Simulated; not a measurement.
A made-up structure of C3H2F, doublet:

C1  (-0.599, 1.317, -0.925)
C2  (-0.111, 0.283, -0.182)
C3  (0.461, -0.849, 0.671)
F4  (-0.052, -2.241, 0.508)
H5  (-1.028, 2.218, -1.578)
H6  (1.329, -0.729, 1.506)
(Å)

It is relaxed with PBE-D4/def2-SVP and then PBE0-D4/def2-TZVP. Atoms count as bonded within 1.22 times the sum of their covalent radii (H–H: 0.88 Å). The end point is not checked to be a true minimum.

(1) Does its bonding change? (Judge from chemistry; the calculation decides.)

Answers

(1) The calculation gives: No: no bond forms or breaks.

Where it ends: The first stage lowers the energy by 1.77 eV in 6 steps. It ends as C₃H₂F ([CH][C][CH][F]):
C1  (-0.535, 1.176, -0.826)
C2  (-0.099, 0.253, -0.162)
C3  (0.412, -0.758, 0.599)
F4  (-0.046, -2.001, 0.453)
H5  (-0.918, 1.981, -1.409)
H6  (1.187, -0.651, 1.345)
(Å)

Labels in which every atom is bracketed show which atoms are joined, not bond orders.

For scale, one of the runs: PBE0-D4/def2-TZVP relaxation, 136 basis functions, launched by `dft run in.yaml --threads 2 --pin off --events-out ev --progress --plain --max-ram 4352MiB`. The run took about 22 s on 2 CPU threads of an Arm Neoverse V1 (shared host).
